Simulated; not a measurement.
# Structure relaxation of ZnCd₂

Level of theory: DFT PBE, scalar-relativistic, plane waves, PAW. Cutoff 420 eV, Γ-centred k mesh, Gaussian smearing, no spin polarisation in the final step.

ZnCd₂ was placed on the cuprite structure type (Pn-3m, No. 224), with Zn in place of O, Cd in place of Cu, at a guessed volume.

```yaml
crystal:
  lattice:
    - [5.18756, 0.00000, 0.00000]
    - [0.00000, 5.18756, 0.00000]
    - [0.00000, 0.00000, 5.18756]
  atoms:
    - { symbol: Zn, position: [0.00000, 0.00000, 0.00000] }
    - { symbol: Zn, position: [0.50000, 0.50000, 0.50000] }
    - { symbol: Cd, position: [0.25000, 0.25000, 0.25000] }
    - { symbol: Cd, position: [0.25000, 0.75000, 0.75000] }
    - { symbol: Cd, position: [0.75000, 0.75000, 0.25000] }
    - { symbol: Cd, position: [0.75000, 0.25000, 0.75000] }
```

Cell and atoms relax at zero pressure; the relaxation can't lower the symmetry of the start. After a coarse first stage the cell is made exact in the group found at 0.06 Å.

The zero of energy is the elements' standard structures at the same level; no fitted shifts are applied.

Describe the relaxed structure.

It keeps Pn-3m (No. 224). The result has the cuprite structure. Conventional cell: a = 6.042 Å. Zn has 4 Cd at 2.62 Å; Cd is coordinated by 2 Zn at 2.62 Å.

Space group Pn-3m:1 (No. 224). a = 6.042 Å, b = 6.042 Å, c = 6.042 Å, α = 90.00°, β = 90.00°, γ = 90.00°
| atom | site | symmetry | x | y | z |
| --- | --- | --- | --- | --- | --- |
| Zn | 2a | -43m | 0.0000 | 0.0000 | 0.0000 |
| Cd | 4b | .-3m | 0.2500 | 0.2500 | 0.2500 |

What are its volume, energy, density and gap?

The volume per atom is 36.77 Å³, the density is 4.37 g/cm³ and the energy over the elements is 0.44 eV/atom. The gap on the 6×6×6 mesh is 0 eV (a metal).

The final run used a 6×6×6 mesh on its 6-atom cell and 0.10 eV smearing. The k mesh leaves about 4 meV/atom of noise in metals. A structure relaxed within its symmetry needn't be a true minimum.

Cost: 3 runs of about 1.3 core-minutes in all, on Intel Xeon 6975P-C (Granite Rapids) (shared hosts).